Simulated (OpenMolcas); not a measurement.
# doublet PH+, step by step

Aim: a series of 9 runs (ROHF/6-31G*, CASSCF(5,5)/6-31G*, CASPT2(5,5)/6-31G*, CASPT2[IPEA 0](5,5)/6-31G*, SC-NEVPT2(5,5)/6-31G*, PC-NEVPT2(5,5)/6-31G*, MC-PDFT[tPBE](5,5)/6-31G*, MRCI(5,5)/6-31G*, and more) of doublet PH+. 

The results are computed with OpenMolcas 26.06.

## (1) The molecule

The species is PH+ (2 atoms), meant as a doublet with charge +1. As SMILES of the parent species, `[PH]`. The coordinates come from a GFN2-xTB relaxation. That shape belongs to the parent species and isn't relaxed for this state.

Bond lengths: P1–H2 1.399 Å.

## (2) The energy at ROHF/6-31G(d) (spherical functions) (run 1)

File struct.xyz:

```xyz
2

P      0.000000     0.000000     0.000000
H      0.000000     0.000000     1.399070
```

File step1.inp:

```
* HP Hartree-Fock

&GATEWAY
 BasLib = $CurrDir
 Coord = struct.xyz
 Basis = 6-31Gs
 Group = NoSym

&SEWARD

&SCF
 UHF
 Charge = 1
 Spin = 2
 PrOrbitals = 1 1

&RASSCF
 FileOrb = $Project.UnaOrb
 Spin = 2
 Nactel = 1 0 0
 Inactive = 7
 Ras2 = 1
 OutOrbitals = Canonical
 OrbListing = Nothing
```

The basis set 6-31G* is read from a file made from the Basis Set Exchange's data (not shown).

Launch:

```sh
$ export MOLCAS_MEM=1860
$ pymolcas step1.inp > step1.log
```

Log:

```text
--- Start Module: gateway ---
[...]
--- Stop Module: gateway /rc=_RC_ALL_IS_WELL_ ---
[...]
      Basis functions           20
[...]
--- Start Module: scf ---
[...]
       Convergence after  19 Iterations
[...]
::    Total SCF energy                               -340.9078154795
[...]
      Total spin, S                                     0.5052564071
[...]
--- Stop Module: scf /rc=_RC_ALL_IS_WELL_ ---
[...]
--- Start Module: rasscf ---
[...]
      Number of active orbitals                  1
[...]
      Spin quantum number                      0.5
[...]
      Active orbitals                            1
[...]
      Number of CSFs                             1
[...]
      Number of root(s) required                 1
[...]
      Convergence after  6 iterations
[...]
      printout of CI-coefficients larger than  0.05 for root  1
      energy=    -340.903487
      conf/sym  1     Coeff  Weight
             1  u   1.00000 1.00000
      Natural orbitals and occupation numbers for root  1
      sym 1:   1.000000
      ************************************************************************************************************************
      *                                                    Final results                                                     *
[...]
::    RASSCF root number  1 Total energy:   -340.90348657
[...]
      Total electronic charge=   15.000000
      Total            charge=    1.000000
[...]
      Dipole Moment (debye):
      Origin of the operator (angstrom)=    0.0000    0.0000    0.0441
                   X= -6.9658E-13               Y= -8.2999E-13               Z=  1.0470E+00           Total=  1.0470E+00
      Center of Charge (angstrom)
[...]
--- Stop Module: rasscf /rc=_RC_ALL_IS_WELL_ ---
[...]
```

Run time: 6.9 s. Hardware: 1 thread of AMD EPYC 7R43 (Zen 3), shared host; peak memory 0.36 GiB.

## (3) The energy at CASSCF(5,5)/6-31G(d) (spherical functions) (run 2)

struct.xyz is that of step 2.

File step2.input:

```
&gateway
 baslib = $CurrDir
 coord = struct.xyz
 basis = 6-31Gs
 group = NoSym

&seward

&rasscf
 fileorb = $CurrDir/step1.RasOrb
 spin = 2
 nactel = 5 0 0
 inactive = 5
 ras2 = 5
 orblisting = Nothing
```

The basis set 6-31G* is read from a file made from the Basis Set Exchange's data (not shown).

Launch:

```sh
$ export MOLCAS_MEM=1860
$ pymolcas step2.input > step2.log
```

Log:

```text
--- Start Module: gateway ---
[...]
--- Stop Module: gateway /rc=_RC_ALL_IS_WELL_ ---
--- Start Module: seward ---
[...]
      Basis functions           20
--- Stop Module: seward /rc=_RC_ALL_IS_WELL_ ---
[...]
--- Start Module: rasscf ---
[...]
      Number of active orbitals                  5
[...]
      Spin quantum number                      0.5
[...]
      Active orbitals                            5
[...]
      Number of CSFs                            75
[...]
      Number of root(s) required                 1
[...]
      Convergence after 14 iterations
[...]
      printout of CI-coefficients larger than  0.05 for root  1
      energy=    -340.940828
      conf/sym  11111     Coeff  Weight
             1  22u00  -0.97895 0.95834
            30  20u20  -0.16025 0.02568
            33  20u02  -0.05098 0.00260
            37  udu02   0.05682 0.00323
            41  02u02  -0.07350 0.00540
      Natural orbitals and occupation numbers for root  1
      sym 1:   1.981220   1.937696   1.000000   0.055214   0.025871
      ************************************************************************************************************************
      *                                                    Final results                                                     *
[...]
::    RASSCF root number  1 Total energy:   -340.94082824
[...]
      Total electronic charge=   15.000000
      Total            charge=    1.000000
[...]
      Dipole Moment (debye):
      Origin of the operator (angstrom)=    0.0000    0.0000    0.0441
                   X= -3.2363E-13               Y= -1.8201E-13               Z=  9.3085E-01           Total=  9.3085E-01
      Center of Charge (angstrom)
[...]
--- Stop Module: rasscf /rc=_RC_ALL_IS_WELL_ ---
[...]
```

Wall time 5.4 s (1 thread of AMD EPYC 7R43 (Zen 3), shared host); peak memory 0.37 GiB.

Runs 3 to 6 aren't shown in full; the table further down has their settings and results.

## (4) The energy at MC-PDFT[tPBE](5,5)/6-31G(d) (spherical functions) (run 7)

struct.xyz is that of step 3.

File step7.input:

```
>>> EXPORT MOLCAS_PRINT=2

&GATEWAY
  BasLib=$CurrDir
  Coord=struct.xyz
  Basis=6-31Gs
  Group=NoSym

&SEWARD

&RASSCF
  FileOrb=$CurrDir/step2.RasOrb
  Spin=2
  Nactel=5 0 0
  Inactive=5
  Ras2=5
  OrbListing=Nothing

&MCPDFT
  KSDFT=T:PBE
```

The basis set 6-31G* is read from a file made from the Basis Set Exchange's data (not shown).

Launch:

```sh
$ export MOLCAS_MEM=1860
$ pymolcas step7.input > step7.log
```

Log:

```text
--- Start Module: gateway ---
[...]
--- Stop Module: gateway /rc=_RC_ALL_IS_WELL_ ---
[...]
      Basis functions           20
[...]
--- Start Module: rasscf ---
[...]
      Number of active orbitals                  5
[...]
      Spin quantum number                      0.5
[...]
      Active orbitals                            5
[...]
      Number of CSFs                            75
[...]
      Number of root(s) required                 1
[...]
      Convergence after  4 iterations
[...]
      printout of CI-coefficients larger than  0.05 for root  1
      energy=    -340.940828
      conf/sym  11111     Coeff  Weight
             1  22u00  -0.97895 0.95834
            30  20u20  -0.16025 0.02568
            33  20u02  -0.05099 0.00260
            37  udu02   0.05682 0.00323
            41  02u02  -0.07350 0.00540
      Natural orbitals and occupation numbers for root  1
      sym 1:   1.981220   1.937696   1.000000   0.055214   0.025871
      ************************************************************************************************************************
      *                                                    Final results                                                     *
[...]
::    RASSCF root number  1 Total energy:   -340.94082824
[...]
      Total electronic charge=   15.000000
      Total            charge=    1.000000
[...]
      Dipole Moment (debye):
      Origin of the operator (angstrom)=    0.0000    0.0000    0.0441
                   X= -2.5433E-13               Y= -7.4997E-14               Z=  9.3086E-01           Total=  9.3086E-01
      Center of Charge (angstrom)
[...]
--- Stop Module: rasscf /rc=_RC_ALL_IS_WELL_ ---
[...]
--- Start Module: mcpdft ---
[...]
 ###    WARNING: Deprecation warning: KSDF should be replaced                ###
 ###    with FUNC keyword                                                    ###
 ###############################################################################
[...]
::    MCPDFT root number  1 Total energy:   -341.30840037
--- Stop Module: mcpdft /rc=_RC_ALL_IS_WELL_ ---
[...]
```

Run time: 5.7 s. Hardware: 1 thread of AMD EPYC 7R43 (Zen 3), shared host; peak memory 0.36 GiB.

Run 8 isn't shown in full; the table further down has it.

## (5) The energy at MRACPF(5,5)/6-31G(d) (spherical functions) (run 9)

struct.xyz is that of step 4.

File step9.input:

```
* HP MR-ACPF
&GATEWAY
BasLib=$CurrDir
Coord=struct.xyz
Basis=6-31Gs
Group=NoSym
&SEWARD
&RASSCF
FileOrb=$CurrDir/step2.RasOrb
Spin=2
Nactel=5 0 0
Inactive=5
Ras2=5
OrbListing=Nothing
&MOTRA
LumOrb
Frozen=5
&GUGA
Electrons=5
Spin=2
Inactive=0
Active=5
CIAll=1
&MRCI
ACPF
```

The basis set 6-31G* is read from a file made from the Basis Set Exchange's data (not shown).

Launch:

```sh
$ export MOLCAS_MEM=1860
$ pymolcas step9.input > step9.log
```

Log:

```text
--- Start Module: gateway ---
[...]
--- Stop Module: gateway /rc=_RC_ALL_IS_WELL_ ---
[...]
      Basis functions           20
[...]
      Number of active orbitals                  5
[...]
      Spin quantum number                      0.5
[...]
      Active orbitals                            5
[...]
      Number of CSFs                            75
[...]
      Number of root(s) required                 1
[...]
      Convergence after  4 iterations
[...]
      printout of CI-coefficients larger than  0.05 for root  1
      energy=    -340.940828
      conf/sym  11111     Coeff  Weight
             1  22u00  -0.97895 0.95834
            30  20u20  -0.16025 0.02568
            33  20u02  -0.05099 0.00260
            37  udu02   0.05682 0.00323
            41  02u02  -0.07350 0.00540
      Natural orbitals and occupation numbers for root  1
      sym 1:   1.981220   1.937696   1.000000   0.055214   0.025871
      ************************************************************************************************************************
      *                                                    Final results                                                     *
[...]
::    RASSCF root number  1 Total energy:   -340.94082824
[...]
      Dipole Moment (debye):
      Origin of the operator (angstrom)=    0.0000    0.0000    0.0441
                   X= -2.5433E-13               Y= -7.4997E-14               Z=  9.3086E-01           Total=  9.3086E-01
      Center of Charge (angstrom)
[...]
      *** WARNING: Default frozen orbitals is overwritten by user input.
      *** Default values:   5
[...]
--- Start Module: guga ---
[...]
--- Stop Module: guga /rc=_RC_ALL_IS_WELL_ ---
--- Start Module: mrci ---
[...]
       USE THE DEFAULT ACPF G-VALUE GFAC=  0.40000000000000002
[...]
    MR ACPF CALCULATION.
[...]
            REFERENCE CI ENERGY:  -340.94082824
[...]
        ACPF CORRELATION ENERGY:    -0.05413454
                    ACPF ENERGY:  -340.99496278
[...]
      Total electronic charge=   15.000000
      Total            charge=    1.000000
[...]
  ACPF State   1     Total energy:   -340.99496278
[...]
--- Stop Module: mrci /rc=_RC_ALL_IS_WELL_ ---
[...]
```

Wall time 5.4 s (1 thread of AMD EPYC 7R43 (Zen 3), shared host); peak memory 0.36 GiB.

## (6) All runs side by side

| run | level | active rule | inactive | energy (Eh) | wall time |
| --- | --- | --- | --- | --- | --- |
| 1 | ROHF/6-31G* (spherical functions) | – | – | -340.903487 | 6.9 s |
| 2 | CASSCF(5,5)/6-31G* (spherical functions) | full valence | 5 | -340.940828 | 5.4 s |
| 3 | CASPT2(5,5)/6-31G* (spherical functions) | full valence | 5 | -340.981658 | 5.1 s |
| 4 | CASPT2[IPEA 0](5,5)/6-31G* (spherical functions) | full valence | 5 | -340.984310 | 5.1 s |
| 5 | SC-NEVPT2(5,5)/6-31G* (spherical functions) | full valence | 5 | -340.979715 | 5.1 s |
| 6 | PC-NEVPT2(5,5)/6-31G* (spherical functions) | full valence | 5 | -340.980257 | 5.1 s |
| 7 | MC-PDFT[tPBE](5,5)/6-31G* (spherical functions) | full valence | 5 | -341.308400 | 5.7 s |
| 8 | MRCI(5,5)/6-31G* (spherical functions) | full valence | 5 | -340.993930 | 5.4 s |
| 9 | MRACPF(5,5)/6-31G* (spherical functions) | full valence | 5 | -340.994963 | 5.4 s |

## (7) Results

```
                               quantity          value
run 9, MRACPF(5,5)/6-31G*: total energy  -340.99496 Eh
```

Below the ROHF energy at the same shape and in the same basis (6-31G*): CASSCF(5,5) -37.3 mEh; CASPT2(5,5) -78.2 mEh; CASPT2[IPEA 0](5,5) -80.8 mEh; SC-NEVPT2(5,5) -76.2 mEh; PC-NEVPT2(5,5) -76.8 mEh; MRCI(5,5) -90.4 mEh. Active-space methods hold only the correlation inside their space unless a perturbation or CI step follows. All runs together took 49 s, the longest 6.9 s.
